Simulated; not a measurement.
Antifluorite Mg2Ge, treated with r²SCAN (plane waves, PAW).

The input as run:

Input:
```yaml
crystal:
  lattice:
    - [0.0, 3.1403590609, 3.1403590609]
    - [3.1403590609, 0.0, 3.1403590609]
    - [3.1403590609, 3.1403590609, 0.0]
  atoms:
    - { symbol: Mg, position: [0.25, 0.25, 0.25] }
    - { symbol: Mg, position: [0.75, 0.75, 0.75] }
    - { symbol: Ge, position: [0.0, 0.0, 0.0] }
basis:
  ecutwfc: 560
  ecutrho_ratio: 4
  xc_grid: 3
kpoints:
  mp_grid: { grid: [10, 10, 10] }
hamiltonian:
  xc: r2scan
  dispersion: none
  pseudopotentials: { kind: paw }
scf:
  occupations: { method: fermi_dirac, width: 0.01 }
  convergence: { dr2_threshold: 0.0000000003 }
output:
  forces: true
  stress: true
  eigenvalues: true
```

**Question.** How many irreducible k-points, plane waves at Γ does the program set up, and what pressure does the run end with?

**Answer.** 47 irreducible k-points, 1837 plane waves at Γ; P = 2.48 GPa, so the cell is compressed on average and its volume would grow at this level.

The run printed, among other lines:

```
Crystal: 3 atoms, lattice volume = 61.940 Å³
Basis set: ecut = 560 eV, 1837 PW (Γ), exchange–correlation on 108×108×108 points (27 copies of the dense FFT grid, shifted against one another)
Bands: 21, of which v1, the nominal top of the filled ones, is band 17 counted from 1 (16 counted from 0)
Symmetry: 48 space group operations
Space group: Fm-3m (ITA 225), of the structure as read, at distance tolerance 4.0e-5 Å
k-points: 47 of 1000
Functional: x = r2scan, c = r2scan; τ floored in thin density (d = 2e-4 eV/Å³)
SCF iter   1: F=—  HF=-8156.732387 eV  |F-HF|=—  |Δ(HF+E_count)|=         —  Δρ=6.68e-3  dr2=1.08e-2  dr2_τ=5.03e-3
SCF iter   2: F=—  HF=-8156.757312 eV  |F-HF|=—  |Δ(HF+E_count)|=   2.49e-2  Δρ=1.86e-3  dr2=1.01e-3  dr2_τ=6.13e-5
  ...
SCF iter   6: F=—  HF=-8156.757592 eV  |F-HF|=—  |Δ(HF+E_count)|=   2.31e-6  Δρ=6.22e-6  dr2=9.54e-9  dr2_τ=5.37e-10
SCF iter   7: F=-8156.757592 eV  HF=-8156.757592 eV  |F-HF|=1.72e-10  |Δ(HF+E_count)|=   2.68e-8  Δρ=8.48e-7  dr2=2.50e-10  dr2_τ=5.62e-12
SCF 1 converged in 7 iterations: F = -8156.757592 eV  dr2 = 2.50e-10
SCF converged after 7 iterations
Free energy (F): -8156.757592 eV
Internal energy: -8156.757592 eV  (E = F + TS)
E sigma→0 (E₀):  -8156.757592 eV
Fermi energy:    7.438227 eV
--- Forces (eV/Å), atoms counted from 1 ---
  atom   1  Mg    -0.00000000    -0.00000000     0.00000000
  atom   2  Mg    -0.00000000    -0.00000000     0.00000000
  atom   3  Ge    -0.00000000     0.00000000    -0.00000000
--- Stress (GPa, compression-positive) ---
        2.475821       0.000000      -0.000000
        0.000000       2.475821      -0.000000
        0.000000       0.000000       2.475821
  P = ⅓ Tr σ = 2.4758 GPa (24.758 kbar)
```

The cell is one volume of an energy–volume scan, off the minimum.

The PAW data were made under PBE.

Computing time: about 8 core-seconds (a rough figure).

The program is a code for electronic structure.
